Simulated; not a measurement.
## Redistribution: C4H9Cl + C2H6O → C4H10O + C2H5Cl

Gas-phase species: C4H9Cl `CC(C)(C)Cl`, singlet; C2H6O (ethanol) `CCO`, singlet; C4H10O (tert-butanol) `CC(C)(C)O`, singlet; C2H5Cl `CCCl`, singlet. The partners trade Cl for OH; both sit on C, so the bond types are kept.

Shapes, held fixed at every level: PBE0-D4/def2-TZVP. Flexible molecules stand in one conformer, not always the lowest. Programs: an electronic-structure code. Electronic energies: no zero-point or thermal term.

Question: Estimate ΔE of this reaction.

Answer: The highest level, CCSD(T)/CBS estimate, gives ΔE = -5.9 kJ/mol; the levels span -8.9 to -5.2. The column of differences is taken from that level and isn't an error. No measured value is set beside it here. The CBS estimate extrapolates MP2 from def2-TZVPP and def2-QZVPP and adds CCSD(T) − MP2 in the triple-zeta set, cores frozen.

```csv
level,kind,ΔE (kJ/mol),less CCSD(T)/CBS estimate
HF/def2-TZVPP,Hartree–Fock,-8.9,-3.0
SPW92/def2-TZVPP,LDA,-6.5,-0.6
PBE-D4/def2-TZVPP,GGA,-5.2,+0.7
r2SCAN-D4/def2-TZVPP,meta-GGA,-6.6,-0.7
BHLYP-D4/def2-TZVPP,global hybrid,-6.1,-0.2
wB97M-V/def2-TZVPP,range-separated hybrid,-6.8,-0.9
CCSD(T)/def2-TZVPP,coupled cluster or CI,-5.8,+0.1
CCSD(T)/CBS estimate,coupled cluster or CI,-5.9,0.0
```

Run times: 31 timed runs behind this (inputs of 8 to 15 atoms) took 0.95 s to 17 min of wall time each (median 7 s), on 2 to 4 threads of Arm Neoverse V1 or Intel Xeon 6975P-C (where recorded). Some hosts were shared, so the times are rough. The program was a development build.
